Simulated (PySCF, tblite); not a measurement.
# C₃H₇N: protonation, part 2 of 2

tblite 0.8.0 and PySCF 2.14.0. Atoms count from 0.

## 10. Harmonic vibrations (C₃H₈N+): PBE0-D3(BJ)/def2-SVP

Job settings and geometry (Å):

```
{"job": {"xc": "PBE0", "basis": "def2-SVP", "d3": "d3bj", "grid": 2, "kind": "hessian"}, "charge": 1, "multiplicity": 1}
C      1.312036    -0.468437     0.080439
C      0.001030     0.212279     0.119644
C     -1.237680    -0.547865    -0.146718
N     -0.062413     1.476049     0.387565
H      1.508195    -0.785231    -0.958614
H      1.271757    -1.391554     0.679228
H      2.140523     0.163647     0.425234
H     -2.129767     0.087249    -0.221346
H     -1.122093    -1.139413    -1.068195
H     -1.380828    -1.276790     0.669696
H     -0.951734     1.974178     0.405777
H      0.774579     2.021685     0.590343
```

Log:

```text
coarse grid: 9280 points
cycle   1  E = -173.2767866041  dE =  5.637e-01  |g| = 3.094e-01  |ddm| = 3.270e+00
cycle   2  E = -173.2787707937  dE = -1.984e-03  |g| = 3.109e-01  |ddm| = 7.490e-01
cycle   3  E = -173.3024119211  dE = -2.364e-02  |g| = 2.776e-02  |ddm| = 3.024e-01
cycle   4  E = -173.3025480038  dE = -1.361e-04  |g| = 1.398e-02  |ddm| = 3.537e-02
cycle   5  E = -173.3025937498  dE = -4.575e-05  |g| = 4.958e-03  |ddm| = 1.454e-02
cycle   6  E = -173.3025985272  dE = -4.777e-06  |g| = 1.303e-03  |ddm| = 3.856e-03
final grid: 87592 points
cycle   7  E = -173.3214455532  dE = -2.159e-05  |g| = 5.581e-03  |ddm| = 1.994e-02
cycle   8  E = -173.3214455809  dE = -2.770e-08  |g| = 5.663e-03  |ddm| = 9.673e-03
cycle   9  E = -173.3214536389  dE = -8.058e-06  |g| = 1.869e-04  |ddm| = 4.849e-03
cycle  10  E = -173.3214536416  dE = -2.777e-09  |g| = 1.794e-04  |ddm| = 3.255e-04
cycle  11  E = -173.3214536486  dE = -6.918e-09  |g| = 2.366e-05  |ddm| = 1.303e-04
cycle  12  E = -173.3214536487  dE = -1.267e-10  |g| = 1.091e-05  |ddm| = 3.797e-05
cycle  13  E = -173.3214536487  dE = -2.689e-11  |g| = 9.945e-07  |ddm| = 8.798e-06
converged SCF energy = -173.3214536487

mode    cm-1
  1      97.3
  2     155.5
  3     404.1
  4     476.3
  5     496.3
  6     686.9
  7     826.9
  8     862.5
  9     940.0
 10     969.8
 11    1046.2
 12    1077.2
 13    1091.7
 14    1340.4
 15    1370.5
 16    1406.8
 17    1426.6
 18    1435.6
 19    1440.8
 20    1471.8
 21    1582.7
 22    1761.6
 23    3058.3
 24    3065.8
 25    3147.9
 26    3154.5
 27    3198.7
 28    3199.4
 29    3535.4
 30    3651.3
ZPE 289.371  H(298)-E 306.181  G(298)-E 218.394 kJ/mol  S 294.44 J/(mol K)
```

Wall time 2 min (1 thread of Arm Neoverse V2, shared host); peak memory 1.5 GiB.

Zero-point energy 289.37 kJ/mol (xTB gave 277.23).

## 11. Single point (C₃H₈N+): wB97X-D3(BJ)/def2-TZVP

Geometry: PBE0-D3(BJ)/def2-SVP.

Settings changed since step 10:

```diff
@@ -1,2 +1,2 @@
-{"job": {"xc": "PBE0", "basis": "def2-SVP", "d3": "d3bj", "grid": 2, "kind": "hessian"}, "charge": 1, "multiplicity": 1}
+{"job": {"kind": "sp", "xc": "wB97X", "basis": "def2-TZVP", "d3": "d3bj", "grid": 2}, "charge": 1, "multiplicity": 1}
 C      1.312036    -0.468437     0.080439
```

Log:

```text
coarse grid: 9280 points
cycle   1  E = -173.7781630182  dE =  7.907e-01  |g| = 3.493e-01  |ddm| = 2.270e+00
cycle   2  E = -173.8042642783  dE = -2.610e-02  |g| = 2.287e-01  |ddm| = 5.146e-01
cycle   3  E = -173.8157974542  dE = -1.153e-02  |g| = 3.682e-02  |ddm| = 1.572e-01
cycle   4  E = -173.8161311976  dE = -3.337e-04  |g| = 1.631e-02  |ddm| = 6.660e-02
cycle   5  E = -173.8161814117  dE = -5.021e-05  |g| = 3.603e-03  |ddm| = 1.284e-02
cycle   6  E = -173.8161850672  dE = -3.656e-06  |g| = 6.172e-04  |ddm| = 6.668e-03
final grid: 87592 points
cycle   7  E = -173.8001526863  dE = -4.081e-05  |g| = 2.689e-03  |ddm| = 3.628e-02
cycle   8  E = -173.8001539342  dE = -1.248e-06  |g| = 1.668e-03  |ddm| = 3.693e-03
cycle   9  E = -173.8001544751  dE = -5.409e-07  |g| = 2.444e-04  |ddm| = 9.402e-04
cycle  10  E = -173.8001544948  dE = -1.972e-08  |g| = 1.885e-04  |ddm| = 3.354e-04
cycle  11  E = -173.8001545021  dE = -7.305e-09  |g| = 2.702e-05  |ddm| = 1.132e-04
converged SCF energy = -173.8001545021
```

Wall time 5.7 s (1 thread of Arm Neoverse V2, shared host); peak memory 0.6 GiB.

## 12. Single point (C3H7N): wB97X-D3(BJ)/def2-TZVP in benzonitrile

Geometry: PBE0-D3(BJ)/def2-SVP.

Job settings and geometry (Å):

```
{"job": {"kind": "sp", "xc": "wB97X", "basis": "def2-TZVP", "d3": "d3bj", "grid": 2, "solvent": "benzonitrile"}, "charge": 0, "multiplicity": 1}
C      1.354309    -0.344231    -0.009069
C      0.069226     0.433521     0.002198
C     -1.193710    -0.387790    -0.009266
N      0.117688     1.704363     0.019362
H      1.407986    -0.999122    -0.894075
H      1.421128    -0.998140     0.875911
H      2.206130     0.346883    -0.014841
H     -2.090803     0.247197     0.018980
H     -1.236399    -1.017656    -0.912899
H     -1.219191    -1.073425     0.853314
H     -0.831678     2.092276     0.026686
```

Log:

```text
final grid: 82224 points
cycle   1  E = -173.4327716396  dE = -1.223e-03  |g| = 3.074e-02  |ddm| = 3.637e-01
cycle   2  E = -173.4328824924  dE = -1.109e-04  |g| = 2.956e-02  |ddm| = 8.689e-02
cycle   3  E = -173.4330635560  dE = -1.811e-04  |g| = 4.936e-03  |ddm| = 2.824e-02
cycle   4  E = -173.4330784542  dE = -1.490e-05  |g| = 1.529e-03  |ddm| = 2.717e-02
cycle   5  E = -173.4330797820  dE = -1.328e-06  |g| = 4.653e-04  |ddm| = 7.443e-03
cycle   6  E = -173.4330798724  dE = -9.033e-08  |g| = 1.172e-04  |ddm| = 1.786e-03
cycle   7  E = -173.4330798809  dE = -8.549e-09  |g| = 2.980e-05  |ddm| = 9.328e-04
converged SCF energy = -173.4330798809
```

Run time: 5.5 s. Hardware: 1 thread of Arm Neoverse V2, shared host; peak memory 0.65 GiB.

## 13. Single point (C₃H₈N+): wB97X-D3(BJ)/def2-TZVP in benzonitrile

Geometry: PBE0-D3(BJ)/def2-SVP.

Job settings and geometry (Å):

```
{"job": {"kind": "sp", "xc": "wB97X", "basis": "def2-TZVP", "d3": "d3bj", "grid": 2, "solvent": "benzonitrile"}, "charge": 1, "multiplicity": 1}
C      1.312036    -0.468437     0.080439
C      0.001030     0.212279     0.119644
C     -1.237680    -0.547865    -0.146718
N     -0.062413     1.476049     0.387565
H      1.508195    -0.785231    -0.958614
H      1.271757    -1.391554     0.679228
H      2.140523     0.163647     0.425234
H     -2.129767     0.087249    -0.221346
H     -1.122093    -1.139413    -1.068195
H     -1.380828    -1.276790     0.669696
H     -0.951734     1.974178     0.405777
H      0.774579     2.021685     0.590343
```

Log:

```text
final grid: 87592 points
cycle   1  E = -173.8969652659  dE = -8.356e-04  |g| = 1.344e-02  |ddm| = 1.784e-01
cycle   2  E = -173.8970400870  dE = -7.482e-05  |g| = 7.565e-03  |ddm| = 4.590e-02
cycle   3  E = -173.8970561780  dE = -1.609e-05  |g| = 3.174e-03  |ddm| = 9.816e-03
cycle   4  E = -173.8970605136  dE = -4.336e-06  |g| = 9.674e-04  |ddm| = 7.887e-03
cycle   5  E = -173.8970609322  dE = -4.186e-07  |g| = 3.998e-04  |ddm| = 1.487e-03
cycle   6  E = -173.8970609897  dE = -5.748e-08  |g| = 7.612e-05  |ddm| = 4.933e-04
cycle   7  E = -173.8970609936  dE = -3.916e-09  |g| = 2.032e-05  |ddm| = 2.996e-04
converged SCF energy = -173.8970609936
```

Run time: 6.1 s. Hardware: 1 thread of Arm Neoverse V2, shared host; peak memory 0.68 GiB.

## 14. Protonation: wB97X-D3(BJ)/def2-TZVP

This step combines the energies above: geometries from PBE0-D3(BJ)/def2-SVP, zero-point and thermal terms from PBE0-D3(BJ)/def2-SVP.

Job settings and geometry (Å):

```
{"job": {"kind": "pa", "geom": {"xc": "PBE0", "basis": "def2-SVP", "d3": "d3bj", "grid": 1}, "hess": 1, "level": {"xc": "wB97X", "basis": "def2-TZVP", "d3": "d3bj", "solvents": ["benzonitrile"]}}, "charge": 0, "multiplicity": 1}
C      1.354309    -0.344231    -0.009069
C      0.069226     0.433521     0.002198
C     -1.193710    -0.387790    -0.009266
N      0.117688     1.704363     0.019362
H      1.407986    -0.999122    -0.894075
H      1.421128    -0.998140     0.875911
H      2.206130     0.346883    -0.014841
H     -2.090803     0.247197     0.018980
H     -1.236399    -1.017656    -0.912899
H     -1.219191    -1.073425     0.853314
H     -0.831678     2.092276     0.026686
```

Output (the driver's rows laid out field by field):

```text
protonation site by site, wB97X-D3(BJ)/def2-TZVP // PBE0-D3(BJ)/def2-SVP

row 1
  formula                 C3H8N
  charge                  1
  multiplicity            1
  smiles                  CC(C)=[NH2+]
  kept                    yes
  pieces                  1
  point_group             C2
  atom                    3
  element                 N
  electronic              987.25
  enthalpy                957.89
  free_energy             924.84
  solution                benzonitrile 1155.77
  share_gas               1.0
  share_solution          benzonitrile 1.0
```

Run time: 4.5 min. Hardware: 1 thread of Arm Neoverse V2, shared host; peak memory 0.68 GiB.

Energy given off on adding a proton (kJ/mol, gas phase, 298 K for the thermal columns):

```
site       product  electronic  enthalpy  free energy
  N3  CC(C)=[NH2+]       987.2     957.9        924.8
```

Free energies in a continuum (kJ/mol, same sign; the bare proton is left unsolvated, so these are no solution acidities or basicities): benzonitrile: N3 1155.8.

## 15. Single point (C₃H₇N): BP86-D3(BJ)/def2-TZVP

Geometry: PBE0-D3(BJ)/def2-SVP.

Settings changed since step 14:

```diff
@@ -1,2 +1,2 @@
-{"job": {"kind": "pa", "geom": {"xc": "PBE0", "basis": "def2-SVP", "d3": "d3bj", "grid": 1}, "hess": 1, "level": {"xc": "wB97X", "basis": "def2-TZVP", "d3": "d3bj", "solvents": ["benzonitrile"]}}, "charge": 0, "multiplicity": 1}
+{"job": {"kind": "sp", "xc": "BP86", "basis": "def2-TZVP", "d3": "d3bj", "grid": 2}, "charge": 0, "multiplicity": 1}
 C      1.354309    -0.344231    -0.009069
```

Log:

```text
coarse grid: 8664 points
cycle   1  E = -173.2754415587  dE =  1.822e-01  |g| = 5.921e-01  |ddm| = 2.340e+00
cycle   2  E = -173.0833858640  dE =  1.921e-01  |g| = 1.063e+00  |ddm| = 4.348e+00
cycle   3  E = -173.3449727084  dE = -2.616e-01  |g| = 2.802e-01  |ddm| = 3.700e+00
cycle   4  E = -173.3631407919  dE = -1.817e-02  |g| = 4.030e-02  |ddm| = 2.398e-01
cycle   5  E = -173.3635067193  dE = -3.659e-04  |g| = 1.256e-02  |ddm| = 4.030e-02
cycle   6  E = -173.3635435025  dE = -3.678e-05  |g| = 3.619e-03  |ddm| = 1.612e-02
cycle   7  E = -173.3635463685  dE = -2.866e-06  |g| = 4.151e-04  |ddm| = 4.992e-03
final grid: 82224 points
cycle   8  E = -173.3487767647  dE = -6.443e-05  |g| = 5.267e-03  |ddm| = 6.547e-02
cycle   9  E = -173.3487658276  dE =  1.094e-05  |g| = 8.499e-03  |ddm| = 1.754e-02
cycle  10  E = -173.3487816530  dE = -1.583e-05  |g| = 2.136e-03  |ddm| = 1.338e-02
cycle  11  E = -173.3487827960  dE = -1.143e-06  |g| = 3.729e-04  |ddm| = 2.372e-03
cycle  12  E = -173.3487827757  dE =  2.026e-08  |g| = 6.813e-05  |ddm| = 3.340e-04
cycle  13  E = -173.3487828291  dE = -5.343e-08  |g| = 3.124e-05  |ddm| = 1.534e-04
cycle  14  E = -173.3487828294  dE = -2.266e-10  |g| = 3.828e-06  |ddm| = 3.098e-05
converged SCF energy = -173.3487828294
```

Run time: 9.7 s. Hardware: 1 thread of Arm Neoverse V2, shared host.

## 16. Single point (C₃H₈N+): BP86-D3(BJ)/def2-TZVP

Geometry: PBE0-D3(BJ)/def2-SVP.

Job settings and geometry (Å):

```
{"job": {"kind": "sp", "xc": "BP86", "basis": "def2-TZVP", "d3": "d3bj", "grid": 2}, "charge": 1, "multiplicity": 1}
C      1.312036    -0.468437     0.080439
C      0.001030     0.212279     0.119644
C     -1.237680    -0.547865    -0.146718
N     -0.062413     1.476049     0.387565
H      1.508195    -0.785231    -0.958614
H      1.271757    -1.391554     0.679228
H      2.140523     0.163647     0.425234
H     -2.129767     0.087249    -0.221346
H     -1.122093    -1.139413    -1.068195
H     -1.380828    -1.276790     0.669696
H     -0.951734     1.974178     0.405777
H      0.774579     2.021685     0.590343
```

Log:

```text
coarse grid: 9280 points
cycle   1  E = -173.6901794870  dE =  4.670e-01  |g| = 4.531e-01  |ddm| = 2.337e+00
cycle   2  E = -173.6468166924  dE =  4.336e-02  |g| = 6.114e-01  |ddm| = 8.485e-01
cycle   3  E = -173.7386175062  dE = -9.180e-02  |g| = 5.244e-02  |ddm| = 4.272e-01
cycle   4  E = -173.7390372501  dE = -4.197e-04  |g| = 2.728e-02  |ddm| = 4.255e-02
cycle   5  E = -173.7392008098  dE = -1.636e-04  |g| = 6.203e-03  |ddm| = 1.971e-02
cycle   6  E = -173.7392101940  dE = -9.384e-06  |g| = 3.081e-03  |ddm| = 6.719e-03
final grid: 87592 points
cycle   7  E = -173.7215950732  dE = -5.489e-05  |g| = 1.149e-02  |ddm| = 6.886e-02
cycle   8  E = -173.7214806235  dE =  1.144e-04  |g| = 2.582e-02  |ddm| = 1.752e-02
cycle   9  E = -173.7216201769  dE = -1.396e-04  |g| = 2.327e-03  |ddm| = 1.334e-02
cycle  10  E = -173.7216215995  dE = -1.423e-06  |g| = 2.083e-04  |ddm| = 1.606e-03
cycle  11  E = -173.7216216097  dE = -1.019e-08  |g| = 4.906e-05  |ddm| = 2.090e-04
cycle  12  E = -173.7216216105  dE = -8.112e-10  |g| = 1.263e-05  |ddm| = 7.368e-05
converged SCF energy = -173.7216216105
```

It took 9.6 s on 1 thread of Arm Neoverse V2, shared host.

## 17. Protonation: BP86-D3(BJ)/def2-TZVP

This step combines the energies above: geometries from PBE0-D3(BJ)/def2-SVP, zero-point and thermal terms from PBE0-D3(BJ)/def2-SVP.

Job settings and geometry (Å):

```
{"job": {"kind": "pa", "geom": {"xc": "PBE0", "basis": "def2-SVP", "d3": "d3bj", "grid": 1}, "hess": 1, "level": {"xc": "BP86", "basis": "def2-TZVP", "d3": "d3bj", "grid": 2}}, "charge": 0, "multiplicity": 1}
C      1.354309    -0.344231    -0.009069
C      0.069226     0.433521     0.002198
C     -1.193710    -0.387790    -0.009266
N      0.117688     1.704363     0.019362
H      1.407986    -0.999122    -0.894075
H      1.421128    -0.998140     0.875911
H      2.206130     0.346883    -0.014841
H     -2.090803     0.247197     0.018980
H     -1.236399    -1.017656    -0.912899
H     -1.219191    -1.073425     0.853314
H     -0.831678     2.092276     0.026686
```

Output (the driver's rows laid out field by field):

```text
protonation site by site, BP86-D3(BJ)/def2-TZVP // PBE0-D3(BJ)/def2-SVP

row 1
  formula                 C3H8N
  charge                  1
  multiplicity            1
  smiles                  CC(C)=[NH2+]
  kept                    yes
  pieces                  1
  point_group             C2
  atom                    3
  element                 N
  electronic              978.89
  enthalpy                949.53
  free_energy             916.48
  share_gas               1.0
```

It took 19 s on 1 thread of Arm Neoverse V2, shared host.

Energy given off on adding a proton (kJ/mol, gas phase, 298 K for the thermal columns):

```
site       product  electronic  enthalpy  free energy
  N3  CC(C)=[NH2+]       978.9     949.5        916.5
```

## 18. Outcome

This closing draws on all 2 parts.

| quantity | value |
| --- | --- |
| strongest single infrared mode (GFN2-xTB) | 1751 cm⁻¹, 195 km/mol |
| zero-point energy (GFN2-xTB) | 59.4 kcal/mol |
| point group | Cs |
| rotational constants (main isotopes) | 9.74, 8.52, 4.82 GHz |
| proton affinity (−ΔH), N3 (wB97X-D3(BJ)/def2-TZVP) | 957.9 kJ/mol |
| proton affinity (−ΔH), N3 (BP86-D3(BJ)/def2-TZVP) | 949.5 kJ/mol |

In words: No mode is imaginary among the 27: a minimum at this level. The strongest single mode, at 1751 cm⁻¹, moves mainly C1 and N3. GFN2-xTB is a fitted tight-binding method: band positions and strengths are rough. Its intensities can rank the bands wrongly. Relaxing lowered the energy by 0.048 eV in 3 steps; the close pair that moved most is C1–N3, from 1.257 to 1.272 Å (PBE0/def2-SVP). The proton affinity (−ΔH) at N3 is 957.9 kJ/mol at wB97X-D3(BJ)/def2-TZVP; zero-point and thermal terms move it by -29.3 kJ/mol from the electronic value.
